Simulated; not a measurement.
Rock-salt TiN, treated with HSE06 (PAW).

A relaxed, unreconstructed slab of the (110) face has 24 atoms, two equal faces of 12.512 Å² each and an energy of -34633.5903 eV. A bulk cell of 4 atoms with the same orientation and in-plane k mesh has -5772.9902 eV. Energies are extrapolated to zero smearing.

Numerical settings: plane-wave cutoff 500 eV, 6×8×1 k mesh (along the axes of the cell as run), Fermi–Dirac smearing 0.05 eV, scalar-relativistic PAW data made under PBE.

Worked out: γ = (E_slab − N E_bulk per atom)/2A = [-34633.5903 − 24 × (-5772.9902/4)]/(2 × 12.512) = 0.1739 eV/Å². With 16.022 J/m² per eV/Å² this is 2.79 J/m², or 2.18 eV per surface cell and face.

Note: exact exchange on metals is sensitive to the k mesh and can open a false gap; the run warned that the count of filled bands differs between k points; the run warned that its SCF threshold was loose for the stress; the run warned that its exchange threshold was loose for the stress.
